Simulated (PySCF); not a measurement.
PySCF input for CH4, SMILES C, r2SCAN/def2-TZVPD. Geometry: B3LYP-D3(BJ)/def2-TZVPD.

```python
import numpy as np
from pyscf import gto, scf, dft, lo
from pyscf.data import radii
from pyscf.prop.polarizability import rks as pol

mol = gto.M(
    atom='''
    C     0.00000000    0.00000000    0.00000000
    H     0.62885085   -0.62885085    0.62885085
    H    -0.62885085   -0.62885085   -0.62885085
    H    -0.62885085    0.62885085    0.62885085
    H     0.62885085    0.62885085   -0.62885085
    ''',
    basis='def2-TZVPD',
    charge=0,
    spin=0,
    symmetry=True,
    max_memory=1600,
    verbose=4,
)
mf = dft.RKS(mol, xc='r2scan').density_fit(auxbasis='def2-universal-jkfit')
mf.grids.level = 4
mf.conv_tol = 1e-10
mf.max_cycle = 100
mf.kernel()
mf.analyze()

# [left out here: the lines that compute and print the populations, bond orders and multipoles]
```

Program output:

```
PySCF version 2.14.0

[INPUT] verbose = 4
[INPUT] num. atoms = 5
[INPUT] num. electrons = 10
[INPUT] charge = 0
[INPUT] spin (= nelec alpha-beta = 2S) = 0
[INPUT] symmetry True subgroup None
[INPUT] Mole.unit = angstrom
[INPUT] Symbol           X                Y                Z      unit          X                Y                Z       unit  Magmom
[INPUT]  1 C      0.000000000000   0.000000000000   0.000000000000 AA    0.000000000000   0.000000000000   0.000000000000 Bohr   0.0
[INPUT]  2 H      0.628850850000  -0.628850850000   0.628850850000 AA    1.188355879700  -1.188355879700   1.188355879700 Bohr   0.0
[INPUT]  3 H     -0.628850850000  -0.628850850000  -0.628850850000 AA   -1.188355879700  -1.188355879700  -1.188355879700 Bohr   0.0
[INPUT]  4 H     -0.628850850000   0.628850850000   0.628850850000 AA   -1.188355879700   1.188355879700   1.188355879700 Bohr   0.0
[INPUT]  5 H      0.628850850000   0.628850850000  -0.628850850000 AA    1.188355879700   1.188355879700  -1.188355879700 Bohr   0.0

nuclear repulsion = 13.4452373039505
point group symmetry = Td, use subgroup D2
symmetry origin: [0. 0. 0.]
symmetry axis x: [ 1.00000000e+00  9.61481343e-17 -2.88444403e-16]
symmetry axis y: [-9.61481343e-17  1.00000000e+00  9.61481343e-17]
symmetry axis z: [ 2.88444403e-16 -9.61481343e-17  1.00000000e+00]
num. orbitals of irrep A = 22
num. orbitals of irrep B1 = 17
num. orbitals of irrep B2 = 17
num. orbitals of irrep B3 = 17
number of shells = 33
number of NR pGTOs = 96
number of NR cGTOs = 73
basis = def2-TZVPD
ecp = {}


[settings echo left out]
init E= -40.2740012772199
HOMO (B2) = -0.449086039871627  LUMO (A) = 0.00916541988189223  gap/eV = 12.46966
cycle= 1 E= -40.4677351091195  delta_E= -0.194  |g|= 0.347  |ddm|= 1.35
HOMO (B2) = -0.291985622521813  LUMO (A) = 0.0541418366240585  gap/eV = 9.41861
cycle= 2 E= -40.4481927079898  delta_E= 0.0195  |g|= 0.441  |ddm|= 0.416
HOMO (B2) = -0.359574507172859  LUMO (A) = 0.0366875918515355  gap/eV = 10.78284
cycle= 3 E= -40.499406552419  delta_E= -0.0512  |g|= 0.00334  |ddm|= 0.232
HOMO (B2) = -0.360053120721503  LUMO (A) = 0.0360281237801274  gap/eV = 10.77792
cycle= 4 E= -40.4994098549583  delta_E= -3.3e-06  |g|= 0.00104  |ddm|= 0.0195
HOMO (B2) = -0.360489874060198  LUMO (A) = 0.0358604601291859  gap/eV = 10.78524
cycle= 5 E= -40.4994101117686  delta_E= -2.57e-07  |g|= 3.82e-05  |ddm|= 0.0034
HOMO (B3) = -0.36049181064101  LUMO (A) = 0.0358610749273005  gap/eV = 10.78531
cycle= 6 E= -40.499410112134  delta_E= -3.65e-10  |g|= 3.41e-06  |ddm|= 0.0003
HOMO (B3) = -0.360493036493223  LUMO (A) = 0.0358604249426691  gap/eV = 10.78533
cycle= 7 E= -40.4994101121385  delta_E= -4.48e-12  |g|= 1.5e-07  |ddm|= 1.12e-05
HOMO (B3) = -0.360493025116502  LUMO (A) = 0.0358603736065142  gap/eV = 10.78533
Extra cycle  E= -40.4994101121383  delta_E= 1.56e-13  |g|= 9.19e-08  |ddm|= 1.3e-06
converged SCF energy = -40.4994101121383
**** SCF Summaries ****
Total Energy =                         -40.499410112138335
Nuclear Repulsion Energy =              13.445237303950547
One-electron Energy =                  -79.870499223712585
Two-electron Energy =                   25.925851807623705
Two-electron Coulomb Energy =           32.801013601112892
DFT Exchange-Correlation Energy =       -6.875161793489188
HOMO-LUMO gap [eV] =                    10.785325332990958
Wave-function symmetry = A
occupancy for each irrep:      A   B1   B2   B3
                               2    1    1    1
**** MO energy ****
MO #1 (A #1), energy= -10.0129358654167 occ= 2
MO #2 (A #2), energy= -0.660733153485435 occ= 2
MO #3 (B1 #1), energy= -0.360493025116503 occ= 2
MO #4 (B2 #1), energy= -0.360493025116502 occ= 2
MO #5 (B3 #1), energy= -0.360493025116502 occ= 2
MO #6 (A #3), energy= 0.0358603736065142 occ= 0
MO #7 (B1 #2), energy= 0.131463979708271 occ= 0
MO #8 (B2 #2), energy= 0.131463979708261 occ= 0
MO #9 (B3 #2), energy= 0.131463979708286 occ= 0
MO #10 (B1 #3), energy= 0.15055479421822 occ= 0
MO #11 (B2 #3), energy= 0.150554794218217 occ= 0
MO #12 (B3 #3), energy= 0.150554794218223 occ= 0
MO #13 (A #4), energy= 0.193315217564439 occ= 0
MO #14 (A #5), energy= 0.193315217564454 occ= 0
MO #15 (A #6), energy= 0.232534839330409 occ= 0
MO #16 (B1 #4), energy= 0.31987351280246 occ= 0
MO #17 (B2 #4), energy= 0.3198735128023 occ= 0
MO #18 (B3 #4), energy= 0.319873512802943 occ= 0
MO #19 (A #7), energy= 0.351553645313469 occ= 0
MO #20 (B1 #5), energy= 0.359474834753157 occ= 0
MO #21 (B2 #5), energy= 0.359474834753145 occ= 0
MO #22 (B3 #5), energy= 0.359474834753144 occ= 0
MO #23 (B1 #6), energy= 0.371407327629371 occ= 0
MO #24 (B2 #6), energy= 0.371407327629356 occ= 0
MO #25 (B3 #6), energy= 0.371407327629366 occ= 0
MO #26 (A #8), energy= 0.47771200173978 occ= 0
MO #27 (A #9), energy= 0.477712001739848 occ= 0
MO #28 (B1 #7), energy= 0.519932807341947 occ= 0
MO #29 (B2 #7), energy= 0.519932807341944 occ= 0
MO #30 (B3 #7), energy= 0.519932807341977 occ= 0
MO #31 (A #10), energy= 0.643299224039911 occ= 0
MO #32 (A #11), energy= 0.753430018296552 occ= 0
MO #33 (B1 #8), energy= 0.759583356958787 occ= 0
MO #34 (B2 #8), energy= 0.759583356958553 occ= 0
MO #35 (B3 #8), energy= 0.759583356959548 occ= 0
MO #36 (A #12), energy= 0.876960420451359 occ= 0
MO #37 (A #13), energy= 0.876960420451367 occ= 0
MO #38 (B1 #9), energy= 1.09317461590169 occ= 0
MO #39 (B2 #9), energy= 1.09317461590172 occ= 0
MO #40 (B3 #9), energy= 1.09317461590172 occ= 0
MO #41 (B1 #10), energy= 1.63327597710551 occ= 0
MO #42 (B2 #10), energy= 1.63327597710551 occ= 0
MO #43 (B3 #10), energy= 1.63327597710551 occ= 0
MO #44 (B1 #11), energy= 1.752275582061 occ= 0
MO #45 (B2 #11), energy= 1.75227558206086 occ= 0
MO #46 (B3 #11), energy= 1.75227558206134 occ= 0
MO #47 (A #14), energy= 1.83692049915828 occ= 0
MO #48 (B1 #12), energy= 2.14619074014273 occ= 0
MO #49 (B2 #12), energy= 2.14619074014272 occ= 0
MO #50 (B3 #12), energy= 2.14619074014287 occ= 0
MO #51 (A #15), energy= 2.19492504650628 occ= 0
MO #52 (B1 #13), energy= 2.49661005593241 occ= 0
MO #53 (B2 #13), energy= 2.49661005593246 occ= 0
MO #54 (B3 #13), energy= 2.49661005593248 occ= 0
MO #55 (A #16), energy= 2.57179550402282 occ= 0
MO #56 (A #17), energy= 2.57179550402284 occ= 0
MO #57 (B1 #14), energy= 2.71958464309067 occ= 0
MO #58 (B2 #14), energy= 2.71958464309065 occ= 0
MO #59 (B3 #14), energy= 2.71958464309072 occ= 0
MO #60 (A #18), energy= 3.17589551035747 occ= 0
MO #61 (A #19), energy= 3.1758955103575 occ= 0
MO #62 (A #20), energy= 3.23134215887906 occ= 0
MO #63 (B1 #15), energy= 3.46387193174914 occ= 0
MO #64 (B2 #15), energy= 3.46387193174914 occ= 0
MO #65 (B3 #15), energy= 3.46387193174914 occ= 0
MO #66 (B1 #16), energy= 3.68253368016973 occ= 0
MO #67 (B2 #16), energy= 3.68253368016978 occ= 0
MO #68 (B3 #16), energy= 3.68253368016982 occ= 0
MO #69 (B1 #17), energy= 4.43713257432899 occ= 0
MO #70 (B2 #17), energy= 4.43713257432905 occ= 0
MO #71 (B3 #17), energy= 4.43713257432914 occ= 0
MO #72 (A #21), energy= 4.75665854294803 occ= 0
MO #73 (A #22), energy= 22.3525894437195 occ= 0
 ** Mulliken pop on meta-lowdin orthogonal AOs  **
 ** Mulliken pop  **
pop of  0 C 1s            1.99990
pop of  0 C 2s            1.05722
pop of  0 C 3s            0.00257
pop of  0 C 4s            0.00143
pop of  0 C 5s            0.00001
pop of  0 C 6s            0.00003
pop of  0 C 2px           1.14269
pop of  0 C 2py           1.14269
pop of  0 C 2pz           1.14269
pop of  0 C 3px           0.00108
pop of  0 C 3py           0.00108
pop of  0 C 3pz           0.00108
pop of  0 C 4px           0.00000
pop of  0 C 4py           0.00000
pop of  0 C 4pz           0.00000
pop of  0 C 3dxy          0.00100
pop of  0 C 3dyz          0.00100
pop of  0 C 3dz^2         0.00000
pop of  0 C 3dxz          0.00100
pop of  0 C 3dx2-y2      -0.00000
pop of  0 C 4dxy          0.00032
pop of  0 C 4dyz          0.00032
pop of  0 C 4dz^2         0.00000
pop of  0 C 4dxz          0.00032
pop of  0 C 4dx2-y2      -0.00000
pop of  0 C 5dxy          0.00005
pop of  0 C 5dyz          0.00005
pop of  0 C 5dz^2         0.00000
pop of  0 C 5dxz          0.00005
pop of  0 C 5dx2-y2       0.00000
pop of  0 C 4f-3          0.00001
pop of  0 C 4f-2          0.00239
pop of  0 C 4f-1          0.00000
pop of  0 C 4f+0          0.00001
pop of  0 C 4f+1          0.00000
pop of  0 C 4f+2          0.00000
pop of  0 C 4f+3          0.00001
pop of  1 H 1s            0.86790
pop of  1 H 2s            0.00358
pop of  1 H 3s            0.00214
pop of  1 H 2px           0.00026
pop of  1 H 2py           0.00026
pop of  1 H 2pz           0.00026
pop of  1 H 3px           0.00028
pop of  1 H 3py           0.00028
pop of  1 H 3pz           0.00028
pop of  2 H 1s            0.86790
pop of  2 H 2s            0.00358
pop of  2 H 3s            0.00214
pop of  2 H 2px           0.00026
pop of  2 H 2py           0.00026
pop of  2 H 2pz           0.00026
pop of  2 H 3px           0.00028
pop of  2 H 3py           0.00028
pop of  2 H 3pz           0.00028
pop of  3 H 1s            0.86790
pop of  3 H 2s            0.00358
pop of  3 H 3s            0.00214
pop of  3 H 2px           0.00026
pop of  3 H 2py           0.00026
pop of  3 H 2pz           0.00026
pop of  3 H 3px           0.00028
pop of  3 H 3py           0.00028
pop of  3 H 3pz           0.00028
pop of  4 H 1s            0.86790
pop of  4 H 2s            0.00358
pop of  4 H 3s            0.00214
pop of  4 H 2px           0.00026
pop of  4 H 2py           0.00026
pop of  4 H 2pz           0.00026
pop of  4 H 3px           0.00028
pop of  4 H 3py           0.00028
pop of  4 H 3pz           0.00028
 [note: PySCF takes these on meta-Lowdin orbitals]
 ** Mulliken atomic charges  **
charge of    0C =     -0.49898
charge of    1H =      0.12475
charge of    2H =      0.12475
charge of    3H =      0.12475
charge of    4H =      0.12475
Dipole moment(X, Y, Z, Debye): -0.00000,  0.00000, -0.00000
Mulliken charges [-0.7178  0.1794  0.1794  0.1794  0.1794] spin [0. 0. 0. 0. 0.]
lowdin charges [-0.0584  0.0146  0.0146  0.0146  0.0146] spin [0. 0. 0. 0. 0.]
meta_lowdin charges [-0.499   0.1247  0.1247  0.1247  0.1247] spin [0. 0. 0. 0. 0.]
IAO charges [-0.6165  0.1541  0.1541  0.1541  0.1541] spin [0. 0. 0. 0. 0.]
bond order C1-H2: Mayer 0.965, Wiberg (Lowdin) 0.989
bond order C1-H3: Mayer 0.965, Wiberg (Lowdin) 0.989
bond order H2-H3: Mayer 0.026, Wiberg (Lowdin) 0.134
bond order C1-H4: Mayer 0.965, Wiberg (Lowdin) 0.989
bond order H2-H4: Mayer 0.026, Wiberg (Lowdin) 0.134
bond order H3-H4: Mayer 0.026, Wiberg (Lowdin) 0.134
bond order C1-H5: Mayer 0.965, Wiberg (Lowdin) 0.989
bond order H2-H5: Mayer 0.026, Wiberg (Lowdin) 0.134
bond order H3-H5: Mayer 0.026, Wiberg (Lowdin) 0.134
bond order H4-H5: Mayer 0.026, Wiberg (Lowdin) 0.134
dipole / D [ 0. -0.  0.] traceless quadrupole (Buckingham) / D A [[ 0. -0. -0.]
 [-0. -0.  0.]
 [-0.  0.  0.]]
ESP charges [-0.7132  0.1783  0.1783  0.1783  0.1783]
Isotropic polarizability 16.8697684811
Polarizability anisotropy 4.74377083413e-13
```

The run converged.

Cost: very roughly 19 core-seconds.
